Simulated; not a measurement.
Input file:

```yaml
crystal:
  periodic: [false, false, false]
  atoms:
    - {symbol: Si, position_ang: [0.000000, -0.005066, 0.517543]}
    - {symbol: Be, position_ang: [0.000000, -0.120419, -1.549250]}
    - {symbol: H, position_ang: [0.000000, 1.217853, -0.568810]}
basis:
  gaussian: {orbitals: 6-31G}
magnetization: {spin_polarized: false, initial_magnetization: 1}
correlation: {method: sc_nevpt2, electrons: outside_noble_gas, active_space: {window: {electrons: 7, orbitals: 9}, shells: [{species: Be, l: s, shell: 2}, {species: Be, l: p, shell: 2}, {species: H, l: s, shell: 1}, {species: Si, l: s, shell: 3}, {species: Si, l: p, shell: 3}]}}
```

```sh
$ dft run in.yaml --threads 1 --pin off --events-out ev --progress --plain --max-ram 2393MiB
```

The program prints:

```
509 factors; integrals over basis functions are off by at most 1.4e-7 eV
mean field evaluation 1: about -8270.7578 eV, gradient 6.8e0 eV
mean field evaluation 2: about -8270.7613 eV, gradient 6.8e0 eV
mean field evaluation 4: about -8271.1620 eV, gradient 1.6e0 eV
mean field evaluation 8: about -8271.2014 eV, gradient 5.4e-3 eV
mean field evaluation 16: about -8270.0850 eV, gradient 1.2e1 eV
mean field evaluation 32: about -8269.8852 eV, gradient 9.8e0 eV
mean field -8271.20141765 eV, -303.9610456770 hartree, gradient 1.3e-6 eV, S^2 0.750000; 7 other end points of the search recorded, 0 dependent functions left out
reference -8271.20141765 eV, -303.9610456770 hartree; 10, 9 occupied and 14, 15 virtual orbitals, 509 factors
state -8273.65548128 eV, -304.0512308521 hartree
state -8273.65548128 eV, -304.0512308521 hartree; corrected -8274.05648302 eV, -304.0659673941 hartree
Total energy: -8274.05648302 eV, -304.0659673941 hartree
Checks for a lower state left out: starts, orbital_swaps
```

Natural occupations: 1.9764 1.9370 1.7986 0.9784 0.1731 0.0494 0.0455 0.0265 0.0149.

For the same geometry and basis full CI lies 165.9 meV lower.

Ran on 1 thread of AMD EPYC 7B13, shared host: 2.1 s wall, 0.1 GiB peak host memory.
